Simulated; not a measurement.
**Heating and cooling a random packing of Zn3In8O15**

A packing of 26 atoms, thrown in at random and pushed apart as soft spheres with like charges further apart (8 In, 15 O, 3 Zn) went through Langevin stages in a fixed cell of 13.40 Å³/atom, at one k point, without spin and with a Fermi–Dirac width of kT (0.05 eV at least). Method: DFT PBE, scalar-relativistic, plane waves, PAW.

| thermostat (K) | duration (fs) | friction (1/fs) | cutoff (eV) | mean T (K) | mean P (GPa) | mean square displacement (Å²) |
| --- | --- | --- | --- | --- | --- | --- |
| 3000 | 48 | 0.030 | 320 | 3973 | 18.2 | 0.39 |
| 3000 | 80 | 0.005 | 420 | 3903 | 20.0 | 0.82 |
| 2160 | 108 | 0.005 | 420 | 2911 | 11.6 | 0.73 |
| 1200 | 106 | 0.015 | 420 | 1296 | 6.1 | 0.23 |
| 300 | 94 | 0.015 | 420 | 454 | 2.9 | 0.09 |

Means run over the second half of a stage; pressure includes the kinetic part; displacements count from the stage's start, the atoms' common shift taken off. In so short a run the atoms moved about a bond length or less in the hot stages, so this is an annealed packing, not a quenched equilibrium liquid.

Cell and atoms were then relaxed on coarser meshes and computed once more: Cutoff 420 eV; k points 2×3×3 on the computed 26-atom cell (Γ-centred); Gaussian smearing, width 0.02 eV; no spin polarisation.

**Question.** What structure is left?

**Answer.** One draw of many: 14.63 Å³/atom with no gap on the mesh, 1.19 eV/atom below the elements' standard states (static lattices, no corrections for gases) (a random packing after short dynamics, relaxed).

Counting as bonded all pairs within 1.2 times the summed covalent radii, but none from a metal cation to another cation:

```
atom → neighbour mean count mean length (Å) spread (Å)
          In → O        4.88             2.20        0.08
          O → In        2.60             2.20        0.08
           O → O        0.13             1.52        0.00
          O → Zn        0.80             2.01        0.06
          Zn → O        4.00             2.01        0.06
```

Angles between all pairs of such bonds at an atom (mean ± spread): 105 ± 27° at In, 111 ± 16° at O, 108 ± 17° at Zn.

```xyz
26
Lattice="7.0425 0.6312 0.4988 0.6215 6.5672 -0.0817 0.4956 -0.1215 8.3341" Properties=species:S:1:pos:R:3 pbc="T T T"
Zn    3.0913    5.2176    7.9442
Zn    0.6398    1.0043    1.7733
Zn    1.7007    0.3663    5.2165
O     4.2421    6.6344    4.2825
O     5.4644    5.1549    1.4064
O     0.6653    2.7077    0.7358
O     1.8556    4.2468    3.2355
O     1.7325    1.9150    6.4245
O     5.0723    1.8395    1.0744
O     0.9547    5.8849    0.4707
O     7.0648    1.6955    4.9315
O     6.6943    4.8360    6.7029
O     4.2645    3.5959    7.5945
O     4.6162    3.7635    3.8699
O     2.6157    0.8911    1.9397
O     6.4699    1.0476    3.6918
O     4.5501    6.5671    7.4076
O     2.5666    5.1614    5.9847
In    4.3674    1.7663    3.1881
In    7.3155    5.0820    2.4624
In    6.3614    3.3296    8.3231
In    6.5204    6.5028    8.2288
In    1.4432    3.5678    5.1893
In    3.1067    1.8763    8.1351
In    3.6625    5.3488    2.6288
In    4.7532    4.9548    5.6753
```

The final mesh leaves forces up to 0.17 eV/Å and stresses up to 0.5 GPa: the relaxation ran on a coarser mesh, so the cell's shape, its bonds and its energy belong partly to that mesh.

The relaxation stopped before its thresholds.

The k mesh is coarse. Spin polarisation was left out, and a magnetic state may lie lower. The smearing is narrow for a metal on this mesh.

Cost: 6 runs of about 44 core-minutes in all (earlier runs that led there not counted), on AMD EPYC (Zen 3) (shared hosts).